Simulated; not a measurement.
# How the dielectric constant ε0 (ions relaxed) of A-type hexagonal La₂O₃ moves with the method

No measured value is used here.

```json
[
 {"level (code)": "LDA", "value": "24.3", "cell (Å³/atom)": "15.54"},
 {"level (code)": "PBE", "value": "30.7", "cell (Å³/atom)": "16.64"},
 {"level (code)": "PBEsol", "value": "26.6", "cell (Å³/atom)": "15.96"},
 {"level (code)": "r²SCAN", "value": "26.1", "cell (Å³/atom)": "16.43"}
]
```

For crystals that are not cubic the mean over three axes is given.  Each level is taken at its own relaxed cell. Cutoffs differ between the levels. The program's density-functional and Hartree–Fock values are scalar-relativistic unless marked +SOC, with PAW data made under PBE.

The program is a first-principles code.
